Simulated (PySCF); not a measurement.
Screening by computed properties: pick the candidate that meets the target.

All species are isolated and taken at one optimised geometry, non-relativistic unless stated. Electronic properties by PySCF.

The conformers computed, where there is a choice (atom-mapped SMILES and torsion angles):
- `[CH3:1][n:2]1[cH:3][c:4](-[c:5]2[cH:6][cH:7][cH:8][cH:9][cH:10]2)[n:11][n:12]1`: C3–C4–C5–C6 0°
- `[SiH3:1][SiH2:2][SiH2:3][SiH3:4]`: Si1–Si2–Si3–Si4 57°
- `[CH3:1][NH:2][Si@@H:3]1[C:4](=[O:5])[SiH2:6][C@@H:7]1[SiH3:8]`: C1–N2–Si3–C4 170°
- `[CH:1]#[C:2][c:3]1[cH:4][cH:5][cH:6][p:7][c:8]1[N:9]([CH3:10])[CH3:11]`: P7–C8–N9–C10 136°
- `[NH2:1][C:2](=[O:3])[C@@H:4]1[SiH2:5][O:6][Si@@H:7]1[O:8][SiH3:9]`: N1–C2–C4–Si5 -143°, O6–Si7–O8–Si9 -56°, H–N1–C2–O3 178°, H–N1–C2–O3 2°

(1) Wanted: HOMO energy between -7 eV and -6.3 eV (PBE0/pcSseg-1) and HOMO–LUMO gap below 6 eV (PBE0/pcSseg-1), at GFN2-xTB geometries. Which candidate meets both?
A. `CN[Si@@H]1C(=O)[SiH2][C@@H]1[SiH3]` (C3H11NOSi3)
B. `N#CC1=C[C@@H]2C=C(F)[C@H]1O2` (C7H4FNO)
C. `Cn1cc(-c2ccccc2)nn1` (C9H9N3)
D. `C#Cc1cccpc1N(C)C` (C9H10NP)
E. `N(F)=O` (FNO)
F. `NC(=O)[C@@H]1[SiH2]O[Si@@H]1O[SiH3]` (C2H9NO3Si3)
G. `[SiH3][SiH2][SiH2][SiH3]` (Si4H10)

(2) Wanted: dipole moment between 1 D and 3 D (PBE0/pcSseg-1) and smallest rotational constant below 0.63 GHz (GFN2-xTB), at GFN2-xTB geometries. Which candidate meets both?
A. `C#Cc1cccpc1N(C)C` (C9H10NP)
B. `Cn1cc(-c2ccccc2)nn1` (C9H9N3)
C. `CN[Si@H]1[C@@H]([SiH3])[SiH2]C1=O` (C3H11NOSi3)
D. `[SiH3][SiH2][SiH2][SiH3]` (Si4H10)
E. `O=NF` (FNO)

## Answers

(1) C. Computed values:
```
                                         species  HOMO energy  HOMO–LUMO gap
                                    N(F)=O (FNO)     -9.76 eV        6.38 eV
               [SiH3][SiH2][SiH2][SiH3] (Si4H10)     -8.33 eV        7.84 eV
NC(=O)[C@@H]1[SiH2]O[Si@@H]1O[SiH3] (C2H9NO3Si3)     -7.66 eV        7.50 eV
          N#CC1=C[C@@H]2C=C(F)[C@H]1O2 (C7H4FNO)     -7.24 eV        5.07 eV
                    Cn1cc(-c2ccccc2)nn1 (C9H9N3)     -6.50 eV        5.70 eV
 CN[Si@@H]1C(=O)[SiH2][C@@H]1[SiH3] (C3H11NOSi3)     -6.03 eV        4.16 eV
                      C#Cc1cccpc1N(C)C (C9H10NP)     -5.87 eV        4.40 eV
```

(2) A. Computed values:
```
                                       species  dipole moment  smallest rotational constant
             [SiH3][SiH2][SiH2][SiH3] (Si4H10)         0.19 D                     0.918 GHz
                                    O=NF (FNO)         1.36 D                    10.642 GHz
                    C#Cc1cccpc1N(C)C (C9H10NP)         1.56 D                     0.589 GHz
CN[Si@H]1[C@@H]([SiH3])[SiH2]C1=O (C3H11NOSi3)         2.32 D                     0.663 GHz
                  Cn1cc(-c2ccccc2)nn1 (C9H9N3)         4.37 D                     0.442 GHz
```

Time and hardware: 7 timed runs behind this (PBE0/pcSseg-1 NMR shielding; inputs of 3 to 21 atoms) needed 1.9 s to 2.9 min of wall time each (median 50 s), on one thread of various AMD EPYC and Arm Neoverse processors (where recorded). Some hosts were shared with other jobs, which can slow a run.
